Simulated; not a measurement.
The same path of H2 + H7NSi2 (12 atoms, charge 0, multiplicity 1) was run twice with different band settings. Lost on the way: Si1–Si2, H11–H12. Made: Si1–H11, Si2–H12.

Method: RKS r2SCAN-D4/6-31G*.

Relaxed end points:

```xyz
12
Properties=species:S:1:pos:R:3
Si 0.374 0.091 0.097
Si 0.412 0.057 2.450
H -0.956 -0.158 3.012
H 1.296 -1.023 2.982
H 0.907 1.358 2.994
H 1.775 0.264 -0.385
N -0.575 1.341 -0.659
H -1.580 1.319 -0.523
H -0.241 2.296 -0.575
H -0.145 -1.222 -0.384
H -3.616 -0.160 0.536
H -3.166 -0.033 1.113
```

```xyz
12
Properties=species:S:1:pos:R:3
Si -0.341 -0.348 -0.984
Si -0.514 0.490 3.067
H -0.511 0.253 4.543
H 0.318 -0.563 2.433
H 0.059 1.843 2.831
H 0.919 -1.021 -0.568
N -0.533 1.083 -0.009
H -1.426 1.561 -0.059
H 0.215 1.769 -0.020
H -0.263 -0.138 -2.466
H -1.516 -1.220 -0.713
H -1.923 0.420 2.602
```

Common settings: movable images 7; climbing image yes; spring 5.0 eV/Å²; optimiser quadratic models (default); start path through a guess of the saddle point; iteration limit 60; end points relaxed.

| run | force threshold |
| --- | --- |
| 1 | 0.05 eV/Å |
| 2 | 0.5 eV/Å |

Question: What does each run give, and how far can it be trusted?

Answer: Run 1: converged after 35 iterations, highest image 2.537 eV above the first end. Neighbouring images differ by up to 2.3 eV, so the band resolves the path poorly. A vibrational analysis at the climbing image gives one clearly imaginary mode, 1370i cm⁻¹: a first-order saddle point.
Run 2: converged after 29 iterations, highest image 2.594 eV above the first end. The threshold of 0.5 eV/Å is loose, so the images may lie well off the minimum-energy path. Neighbouring images differ by up to 2.4 eV, so the band resolves the path poorly. The order of the point at the top wasn't checked.
The orbitals stay closed-shell, which can raise the energy where a bond breaks towards radicals; this wasn't checked here.

Wall time of the runs: r2SCAN-D4/6-31G* relaxation (2 runs, 12 atoms), 20 to 42 s each; r2SCAN-D4/6-31G* vibrational analysis, 66 s; r2SCAN-D4/6-31G* path search (2 runs, 12 atoms), 5.3 to 5.7 min each. They ran on one thread of AMD EPYC 9R45 (Zen 5). Launch command: `dft run input.yaml --threads 1 --pin off --max-ram 2048MiB --backend cpu --events-out ev --progress --plain --runs-dir out`. This isn't a like-for-like benchmark. The hosts were shared, so the times are rough. The program was a development build.
